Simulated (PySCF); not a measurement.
# H2O: NMR shifts at several levels of theory, part 2 of 2

PySCF 2.14.0. Atoms count from 0. The steps go on from the part before.

### 8 Nuclear shieldings: LC-wPBE/def2-SVP

What the job is given:

```
{"job": {"kind": "nmr", "xc": "LC-wPBE", "basis": "def2-SVP", "pop": false}, "charge": 0, "multiplicity": 1}
O      0.004291     0.378521    -0.002555
H     -0.768585    -0.189524    -0.011120
H      0.775774    -0.191535     0.001121
```

Level: GIAO LC-wPBE/def2-SVP NMR shielding, non-relativistic, gas phase.

What it wrote:

```text
coarse grid: 2328 points
cycle   1  E = -76.2337809078  dE = -8.161e-02  |g| = 6.053e-01  |ddm| = 1.361e+00
cycle   2  E = -76.2517576843  dE = -1.798e-02  |g| = 5.377e-01  |ddm| = 6.750e-01
cycle   3  E = -76.3009978294  dE = -4.924e-02  |g| = 2.516e-02  |ddm| = 3.182e-01
cycle   4  E = -76.3011117684  dE = -1.139e-04  |g| = 4.066e-03  |ddm| = 1.375e-02
cycle   5  E = -76.3011174394  dE = -5.671e-06  |g| = 4.605e-04  |ddm| = 4.762e-03
final grid: 21952 points
cycle   6  E = -76.3185194179  dE = -9.858e-06  |g| = 9.396e-04  |ddm| = 6.251e-03
cycle   7  E = -76.3185196837  dE = -2.658e-07  |g| = 3.123e-04  |ddm| = 1.008e-03
cycle   8  E = -76.3185197144  dE = -3.073e-08  |g| = 2.426e-04  |ddm| = 4.128e-04
cycle   9  E = -76.3185197254  dE = -1.095e-08  |g| = 2.015e-05  |ddm| = 1.537e-04
cycle  10  E = -76.3185197257  dE = -3.025e-10  |g| = 5.832e-06  |ddm| = 5.196e-05
converged SCF energy = -76.3185197257

GIAO shielding tensors (ppm)
atom      isotropic    diamagn.    paramagn.     s11        s22        s33       span
  0 O      348.376     379.377     -31.001    326.256    346.819    372.054     45.797
  1 H       31.358      31.376      -0.018     24.223     25.785     44.064     19.841
  2 H       31.357      31.371      -0.014     24.222     25.785     44.062     19.840
```

Run time: 0.3 s. Hardware: 1 thread, shared host.

In short: δ O0 0.0, H1 0.50 ppm (means over like atoms).

### 9 Shielding tensors: HSE06/def2-SVP

What the job is given:

```
{"job": {"kind": "nmr", "xc": "HSE06", "basis": "def2-SVP", "pop": false}, "charge": 0, "multiplicity": 1}
O      0.004291     0.378521    -0.002555
H     -0.768585    -0.189524    -0.011120
H      0.775774    -0.191535     0.001121
```

With the program's defaults for keys left out, this is: GIAO HSE06/def2-SVP NMR shielding, non-relativistic, gas phase.

What it wrote:

```text
coarse grid: 2328 points
cycle   1  E = -76.1846257397  dE =  1.434e-02  |g| = 6.758e-01  |ddm| = 1.389e+00
cycle   2  E = -76.1144492183  dE =  7.018e-02  |g| = 9.118e-01  |ddm| = 1.016e+00
cycle   3  E = -76.2685178962  dE = -1.541e-01  |g| = 2.330e-02  |ddm| = 6.211e-01
cycle   4  E = -76.2686164733  dE = -9.858e-05  |g| = 3.309e-03  |ddm| = 1.341e-02
cycle   5  E = -76.2686181989  dE = -1.726e-06  |g| = 3.120e-04  |ddm| = 1.729e-03
final grid: 21952 points
cycle   6  E = -76.2823208870  dE = -9.067e-06  |g| = 1.994e-03  |ddm| = 7.262e-03
cycle   7  E = -76.2823204814  dE =  4.056e-07  |g| = 2.657e-03  |ddm| = 2.736e-03
cycle   8  E = -76.2823215626  dE = -1.081e-06  |g| = 4.086e-05  |ddm| = 1.633e-03
cycle   9  E = -76.2823215629  dE = -3.076e-10  |g| = 8.267e-06  |ddm| = 3.010e-05
converged SCF energy = -76.2823215629

GIAO shielding tensors (ppm)
atom      isotropic    diamagn.    paramagn.     s11        s22        s33       span
  0 O      344.347     379.351     -35.003    321.276    344.935    366.831     45.555
  1 H       31.441      31.264       0.177     24.345     25.951     44.026     19.681
  2 H       31.440      31.259       0.180     24.344     25.951     44.024     19.680
```

Wall time 0.4 s (1 thread, shared host).

This run: δ O0 0.0, H1 0.36 ppm (means over like atoms).

### 10 NMR shieldings: revPBE/def2-SVP

What the job is given:

```
{"job": {"kind": "nmr", "xc": "revPBE", "basis": "def2-SVP", "pop": false}, "charge": 0, "multiplicity": 1}
O      0.004291     0.378521    -0.002555
H     -0.768585    -0.189524    -0.011120
H      0.775774    -0.191535     0.001121
```

With the program's defaults for keys left out, this is: GIAO revPBE/def2-SVP NMR shielding, non-relativistic, gas phase.

What it wrote:

```text
coarse grid: 2328 points
cycle   1  E = -76.2073653255  dE =  6.260e-02  |g| = 7.524e-01  |ddm| = 1.422e+00
cycle   2  E = -75.9996634187  dE =  2.077e-01  |g| = 1.268e+00  |ddm| = 1.431e+00
cycle   3  E = -76.3117016848  dE = -3.120e-01  |g| = 3.427e-02  |ddm| = 1.009e+00
cycle   4  E = -76.3119518112  dE = -2.501e-04  |g| = 6.295e-03  |ddm| = 2.726e-02
cycle   5  E = -76.3119579933  dE = -6.182e-06  |g| = 9.047e-04  |ddm| = 3.161e-03
final grid: 21952 points
cycle   6  E = -76.3323841480  dE = -1.121e-05  |g| = 5.594e-03  |ddm| = 1.286e-02
cycle   7  E = -76.3323745403  dE =  9.608e-06  |g| = 9.145e-03  |ddm| = 9.410e-03
cycle   8  E = -76.3323895613  dE = -1.502e-05  |g| = 2.161e-04  |ddm| = 5.928e-03
cycle   9  E = -76.3323895712  dE = -9.830e-09  |g| = 9.642e-06  |ddm| = 1.632e-04
cycle  10  E = -76.3323895712  dE = -1.666e-11  |g| = 1.420e-06  |ddm| = 6.851e-06
converged SCF energy = -76.3323895712

GIAO shielding tensors (ppm)
atom      isotropic    diamagn.    paramagn.     s11        s22        s33       span
  0 O      340.494     378.136     -37.642    316.538    343.878    361.066     44.528
  1 H       31.861      31.520       0.342     24.925     26.721     43.938     19.013
  2 H       31.860      31.515       0.345     24.924     26.720     43.936     19.012
```

It took 0.2 s on 1 thread, shared host.

Key values: δ O0 0.0, H1 -0.04 ppm (means over like atoms).

### 11 NMR shieldings: OLYP/def2-SVP

What the job is given:

```
{"job": {"kind": "nmr", "xc": "OLYP", "basis": "def2-SVP", "pop": false}, "charge": 0, "multiplicity": 1}
O      0.004291     0.378521    -0.002555
H     -0.768585    -0.189524    -0.011120
H      0.775774    -0.191535     0.001121
```

Level: GIAO OLYP/def2-SVP NMR shielding, non-relativistic, gas phase.

What it wrote:

```text
coarse grid: 2328 points
cycle   1  E = -76.2067881109  dE =  6.039e-02  |g| = 7.548e-01  |ddm| = 1.429e+00
cycle   2  E = -75.9968456702  dE =  2.099e-01  |g| = 1.262e+00  |ddm| = 1.533e+00
cycle   3  E = -76.3130119093  dE = -3.162e-01  |g| = 3.347e-02  |ddm| = 1.098e+00
cycle   4  E = -76.3132579976  dE = -2.461e-04  |g| = 6.236e-03  |ddm| = 2.970e-02
cycle   5  E = -76.3132641936  dE = -6.196e-06  |g| = 8.495e-04  |ddm| = 3.135e-03
final grid: 21952 points
cycle   6  E = -76.3340433843  dE = -1.044e-05  |g| = 9.503e-03  |ddm| = 1.783e-02
cycle   7  E = -76.3340156833  dE =  2.770e-05  |g| = 1.544e-02  |ddm| = 1.609e-02
cycle   8  E = -76.3340591722  dE = -4.349e-05  |g| = 2.550e-04  |ddm| = 1.040e-02
cycle   9  E = -76.3340591858  dE = -1.366e-08  |g| = 1.729e-05  |ddm| = 2.076e-04
cycle  10  E = -76.3340591859  dE = -5.572e-11  |g| = 1.368e-06  |ddm| = 1.288e-05
converged SCF energy = -76.3340591859

GIAO shielding tensors (ppm)
atom      isotropic    diamagn.    paramagn.     s11        s22        s33       span
  0 O      342.067     377.459     -35.393    318.640    346.933    360.627     41.987
  1 H       31.769      31.518       0.250     24.798     26.575     43.933     19.135
  2 H       31.768      31.514       0.254     24.797     26.575     43.931     19.133
```

Run time: 0.2 s. Hardware: 1 thread, shared host.

In short: δ O0 0.0, H1 0.05 ppm (means over like atoms).

### 12 NMR shieldings: HCTH407/def2-SVP

What the job is given:

```
{"job": {"kind": "nmr", "xc": "HCTH407", "basis": "def2-SVP", "pop": false}, "charge": 0, "multiplicity": 1}
O      0.004291     0.378521    -0.002555
H     -0.768585    -0.189524    -0.011120
H      0.775774    -0.191535     0.001121
```

Method: GIAO HCTH407/def2-SVP NMR shielding, non-relativistic, gas phase.

What it wrote:

```text
coarse grid: 2328 points
cycle   1  E = -76.2173763884  dE =  6.357e-02  |g| = 7.831e-01  |ddm| = 1.435e+00
cycle   2  E = -76.0094733673  dE =  2.079e-01  |g| = 1.279e+00  |ddm| = 1.467e+00
cycle   3  E = -76.3314734697  dE = -3.220e-01  |g| = 3.097e-02  |ddm| = 1.021e+00
cycle   4  E = -76.3316851252  dE = -2.117e-04  |g| = 5.951e-03  |ddm| = 2.582e-02
cycle   5  E = -76.3316906529  dE = -5.528e-06  |g| = 8.557e-04  |ddm| = 2.937e-03
final grid: 21952 points
cycle   6  E = -76.3493951687  dE = -1.661e-05  |g| = 3.166e-03  |ddm| = 1.392e-02
cycle   7  E = -76.3493926047  dE =  2.564e-06  |g| = 4.848e-03  |ddm| = 5.224e-03
cycle   8  E = -76.3493968547  dE = -4.250e-06  |g| = 2.152e-04  |ddm| = 3.227e-03
cycle   9  E = -76.3493968637  dE = -8.969e-09  |g| = 1.565e-05  |ddm| = 1.444e-04
cycle  10  E = -76.3493968638  dE = -4.178e-11  |g| = 1.867e-06  |ddm| = 1.129e-05
converged SCF energy = -76.3493968638

GIAO shielding tensors (ppm)
atom      isotropic    diamagn.    paramagn.     s11        s22        s33       span
  0 O      341.105     378.308     -37.203    317.112    343.560    362.643     45.532
  1 H       31.666      31.463       0.203     24.683     26.441     43.874     19.190
  2 H       31.665      31.458       0.206     24.683     26.441     43.872     19.189
```

Run time: 0.2 s. Hardware: 1 thread, shared host.

This run: δ O0 0.0, H1 0.09 ppm (means over like atoms).

### 13 Shielding tensors: wB97X/def2-SVP

What the job is given:

```
{"job": {"kind": "nmr", "xc": "wB97X", "basis": "def2-SVP", "pop": false}, "charge": 0, "multiplicity": 1}
O      0.004291     0.378521    -0.002555
H     -0.768585    -0.189524    -0.011120
H      0.775774    -0.191535     0.001121
```

With the program's defaults for keys left out, this is: GIAO wB97X/def2-SVP NMR shielding, non-relativistic, gas phase.

What it wrote:

```text
coarse grid: 2328 points
cycle   1  E = -76.2541843725  dE = -7.368e-02  |g| = 6.020e-01  |ddm| = 1.363e+00
cycle   2  E = -76.2690960054  dE = -1.491e-02  |g| = 5.506e-01  |ddm| = 6.742e-01
cycle   3  E = -76.3212369998  dE = -5.214e-02  |g| = 2.350e-02  |ddm| = 3.264e-01
cycle   4  E = -76.3213373584  dE = -1.004e-04  |g| = 3.814e-03  |ddm| = 1.211e-02
cycle   5  E = -76.3213421569  dE = -4.798e-06  |g| = 3.650e-04  |ddm| = 4.256e-03
final grid: 21952 points
cycle   6  E = -76.3374115243  dE = -1.171e-05  |g| = 4.052e-03  |ddm| = 8.282e-03
cycle   7  E = -76.3374120501  dE = -5.257e-07  |g| = 3.699e-03  |ddm| = 4.466e-03
cycle   8  E = -76.3374144288  dE = -2.379e-06  |g| = 1.382e-04  |ddm| = 2.209e-03
cycle   9  E = -76.3374144371  dE = -8.278e-09  |g| = 2.337e-05  |ddm| = 2.365e-04
cycle  10  E = -76.3374144374  dE = -2.714e-10  |g| = 4.915e-06  |ddm| = 4.871e-05
converged SCF energy = -76.3374144374

GIAO shielding tensors (ppm)
atom      isotropic    diamagn.    paramagn.     s11        s22        s33       span
  0 O      345.452     379.564     -34.112    322.486    344.652    369.217     46.730
  1 H       31.449      31.365       0.084     24.348     25.937     44.062     19.714
  2 H       31.448      31.360       0.087     24.347     25.936     44.060     19.713
```

It took 0.2 s on 1 thread, shared host.

In short: δ O0 0.0, H1 0.47 ppm (means over like atoms).

### 14 Side by side: NMR shifts

Isotropic shieldings (ppm), means over like atoms, with basis size and wall time:

```
               run     H1     O0  functions   time
 mPW1PW91/def2-SVP  31.45  343.5         24  0.2 s
     WP04/def2-SVP  31.39  330.3         24  0.2 s
    B97-2/def2-SVP  31.54  341.6         24  0.2 s
BHandHLYP/def2-SVP  31.20  346.3         24  0.2 s
CAM-B3LYP/def2-SVP  31.31  348.4         24  0.3 s
  wB97X-D/def2-SVP  31.44  343.1         24  0.2 s
  LC-wPBE/def2-SVP  31.36  348.4         24  0.3 s
    HSE06/def2-SVP  31.44  344.3         24  0.4 s
   revPBE/def2-SVP  31.86  340.5         24  0.2 s
     OLYP/def2-SVP  31.77  342.1         24  0.2 s
  HCTH407/def2-SVP  31.67  341.1         24  0.2 s
    wB97X/def2-SVP  31.45  345.5         24  0.2 s
```

### 15 Summary of results

The summary covers parts 1 to 2.

| quantity | value |
| --- | --- |
| ¹H shifts against TMS (mPW1PW91/def2-SVP, means over atoms taken as alike) | 0.40 ppm |
| shieldings of O (mPW1PW91/def2-SVP) | O0 343.5 ppm |
| range of the shielding of O0 | 330.3 to 348.4 ppm |

Single values in the summary come from the first run of each kind that ended normally (mPW1PW91/def2-SVP), which need not be the best level. At mPW1PW91/def2-SVP: Shielding is most anisotropic at O0 (span 46 ppm, paramagnetic term -36 ppm). In ppm, O0 moves most: its shielding spreads over 18.1 ppm, from 330.3 (WP04/def2-SVP) to 348.4 (CAM-B3LYP/def2-SVP).
